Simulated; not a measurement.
# B2 (SMILES B#B): levels of theory compared

We compute a comparison of 6 runs (UBHLYP/3-21G, UBLYP/3-21G, UPBE0/6-31G, USVWN5/3-21G, RPA@PBE/6-31G, UCCSDT/6-31G) of B2. 

The results are computed with an electronic-structure code.

45 further runs of the same task are left out: 2 that didn't finish, 43 set aside as unsound or not needed.

### Step 1. The structure to begin with

The species is B2 (2 atoms), meant as a triplet with charge 0. SMILES: `B#B`. The B2–B1 distance was set to 2.108 Å, away from the relaxed value.

Bond lengths: B1–B2 2.108 Å.

### Step 2. The energy at UBHLYP/3-21G (run 1)

run.yaml

```yaml
crystal:
  periodic: [false, false, false]
  atoms:
    - {symbol: B, position_ang: [0.000000, 0.000000, -0.702580]}
    - {symbol: B, position_ang: [0.000000, 0.000000, 1.405120]}
basis:
  gaussian: {orbitals: 3-21G.json}
magnetization: {spin_polarized: true, initial_magnetization: 2}
hamiltonian: {xc: {name: BHLYP}}
accuracy: high
```

The basis set 3-21G is read from a file made from the Basis Set Exchange's data (not shown).

The run is started by

```
$ dft run run.yaml --threads 1 --pin off --max-ram 2610MiB --events-out events.jsonl --progress --plain --runs-dir runs
```

Output:

```text
Warning: RAYON_NUM_THREADS=1 ignored (pool sized by the plan → 1); use --threads N
Functional definition: BHLYP
  name "BHLYP"
  parameter a = 0.5
  exchange = (1 - a)*b88_x + a*exact_x
  correlation = lyp_c
390 factors; integrals over basis functions are off by at most 2.9e-9 eV
mean field evaluation 1: about -1335.3550 eV, gradient 2.7e0 eV
mean field evaluation 2: about -1335.4841 eV, gradient 9.6e-1 eV
mean field evaluation 4: about -1335.5094 eV, gradient 2.4e-1 eV
mean field evaluation 8: about -1335.5109 eV, gradient 4.4e-4 eV
mean field evaluation 16: about -1335.5109 eV, gradient 9.8e-8 eV
mean field -1335.51086947 eV, -49.0791192114 hartree, gradient 3.2e-9 eV, S^2 2.014877; 3 other end points of the search recorded, 0 dependent functions left out
reference -1335.51088854 eV, -49.0791199122 hartree; 6, 4 occupied and 12, 14 virtual orbitals, 390 factors
Total energy: -1335.51088854 eV, -49.0791199122 hartree
```

It took 1.2 s on 1 thread of Arm Neoverse N1, shared host.

### Step 3. The energy at UBLYP/3-21G (run 2)

job.yaml

```yaml
crystal:
  periodic: [false, false, false]
  atoms:
    - {symbol: B, position_ang: [0.000000, 0.000000, -0.702580]}
    - {symbol: B, position_ang: [0.000000, 0.000000, 1.405120]}
basis:
  gaussian:
    orbitals: 3-21G.json
accuracy: high
total_charge: 0
hamiltonian:
  xc: {name: BLYP}
magnetization:
  spin_polarized: true
  initial_magnetization: 2
```

The basis set 3-21G is read from a file made from the Basis Set Exchange's data (not shown).

The run is started by

```
$ dft run job.yaml --threads 1 --pin off --max-ram 2610MiB --events-out events.jsonl --progress --plain --runs-dir runs
```

Output:

```text
Warning: RAYON_NUM_THREADS=1 ignored (pool sized by the plan → 1); use --threads N
Functional definition: BLYP
  name "BLYP"
  parameter beta = 0.0042
  parameter a = 0.04918
  parameter b = 0.132
  parameter c = 0.2533
  parameter d = 0.349
  exchange = b88_x(beta = beta)
  correlation = lyp_c(a = a, b = b, c = c, d = d)
390 factors; integrals over basis functions are off by at most 2.9e-9 eV
mean field evaluation 1: about -1335.7312 eV, gradient 2.9e0 eV
mean field evaluation 2: about -1335.8044 eV, gradient 9.4e-1 eV
mean field evaluation 4: about -1335.8098 eV, gradient 8.2e-2 eV
mean field evaluation 8: about -1335.8099 eV, gradient 1.9e-3 eV
mean field evaluation 16: about -1335.8099 eV, gradient 1.1e-7 eV
mean field evaluation 32: about -1335.4760 eV, gradient 7.0e-2 eV
mean field -1335.80993084 eV, -49.0901095141 hartree, gradient 6.3e-9 eV, S^2 2.002102; 7 other end points of the search recorded, 0 dependent functions left out
reference -1335.80996851 eV, -49.0901108981 hartree; 6, 4 occupied and 12, 14 virtual orbitals, 390 factors
Total energy: -1335.80996851 eV, -49.0901108981 hartree
```

It took 2.4 s on 1 thread of Arm Neoverse N1, shared host.

Runs 3 to 5 aren't shown in full; the table further down has their settings and results.

### Step 4. A single-point energy at UCCSDT/6-31G (run 6)

input.yaml

```yaml
crystal:
  periodic: [false, false, false]
  atoms:
    - {symbol: B, position_ang: [0.000000, 0.000000, -0.702580]}
    - {symbol: B, position_ang: [0.000000, 0.000000, 1.405120]}
basis:
  gaussian: {orbitals: 6-31G}
magnetization: {spin_polarized: true, initial_magnetization: 2}
correlation: {method: ccsdt, frozen_orbitals: {B: 1}}
accuracy: high
scf: {omitted_lower_state_checks: [cluster_reference, increment]}
```

The run is started by

```
$ dft run input.yaml --threads 1 --pin off --max-ram 2610MiB --events-out events.jsonl --progress --plain --runs-dir runs
```

Output:

```text
Warning: RAYON_NUM_THREADS=1 ignored (pool sized by the plan → 1); use --threads N
[... 17 lines left out ...]
2 core orbitals not correlated: weight in the atoms' cores, before any rotation towards them, 1.000 or more for the frozen orbitals, at most 0.000 for the correlated occupied ones
[... 65 lines left out ...]
Total energy: -1338.42201111 eV, -49.1861016932 hartree
Checks for a lower state left out: cluster_reference, increment
```

Run time: 2.3 s. Hardware: 1 thread of Arm Neoverse N1, shared host.

### Step 5. Overview of the runs

```
run          level  frozen core orbitals  energy (Eh)   ⟨S²⟩  wall time
  1   UBHLYP/3-21G                     –   -49.079120  2.015      1.2 s
  2    UBLYP/3-21G                     –   -49.090111  2.002      2.4 s
  3    UPBE0/6-31G                     –   -49.296820  2.008      1.4 s
  4   USVWN5/3-21G                     –   -48.522276  2.001      1.5 s
  5  RPA@PBE/6-31G                     2   -49.255180  2.002      4.2 s
  6   UCCSDT/6-31G                     2   -49.186102  2.324      2.3 s
```

### Step 6. Results

| quantity | value |
| --- | --- |
| run 6: total energy | -49.18610 Eh |
| run 6: correlation energy (2 core orbitals frozen) | -110.5 mEh |
| run 6: ⟨S²⟩ of the reference determinant | 2.324 |
| run 6: T1 diagnostic | 0.172 |

In words: Totals of different functionals can't be ranked against each other. Spin contamination of the reference: run 6 ⟨S²⟩ = 2.32. All runs together took 13 s, the longest 4.2 s.
